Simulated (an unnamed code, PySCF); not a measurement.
Gas-phase reaction (SMILES): OO (H2O2) [hydrogen peroxide] → 2 [OH] (HO); the O-O bond at the site shown breaks (other sites are not compared here).

Geometries: B3LYP-D3(BJ)/def2-TZVP minima from the unnamed code, one conformer each, not searched for the lowest. Correlated levels leave the core frozen unless marked. Open shells are spin-unrestricted. Spin-orbit coupling is left out. No relativistic terms. Basis-set limits of correlation are two-point, X^-3; Hartree-Fock from the larger set. Thermal terms are rigid-rotor harmonic-oscillator values from B3LYP-D3(BJ) frequencies (PySCF) at 298.15 K and 1 atm. 1 Eh = 627.5095 kcal/mol.

```json
[
 {"species": "OO (H2O2)", "E, CCSD(T)/CBS(def2-TZVPPD,def2-QZVPPD) (unnamed code) (Eh)": "-151.43638", "E, PBE/def2-TZVPD (unnamed code) (Eh)": "-151.46783", "H - E (Eh)": "0.03051"},
 {"species": "[OH] (HO)", "E, CCSD(T)/CBS(def2-TZVPPD,def2-QZVPPD) (unnamed code) (Eh)": "-75.67490", "E, PBE/def2-TZVPD (unnamed code) (Eh)": "-75.68445", "H - E (Eh)": "0.01169"}
]
```

Problem. Work out ΔE and ΔH at 298.15 K at the first level, then ΔH at the second.

Solution. 
1. ΔE = [2×(-75.67490)] - [(-151.43638)] = 0.08658 Eh = 54.3 kcal/mol at CCSD(T)/CBS(def2-TZVPPD,def2-QZVPPD).
2. The terms H - E add up to -0.00713 Eh, so ΔH = (0.08658 + (-0.00713))×627.5095 = 49.9 kcal/mol.
3. At PBE/def2-TZVPD the same steps give ΔE = 62.1 and ΔH = 57.6 kcal/mol, a shift of +7.7 from the first level.
4. Tabulated enthalpies of formation (OO (H2O2) -32.4 kcal/mol, ATcT 1.112; [OH] (HO) 9.4 kcal/mol, G2/97 table) give ΔH = 51.2, so the differences from the tables are -1.3 and +6.4 kcal/mol; the tables hold anharmonic motion, scalar relativity, spin-orbit effects, and any other conformers, which both levels lack, and core correlation, which the frozen-core level lacks. The G2/97 value for OH is also outdated: later work puts it lower, and it counts twice here. Much of the -1.3 kcal/mol therefore comes from the table, not from CCSD(T), and PBE's overestimate is somewhat larger than shown.
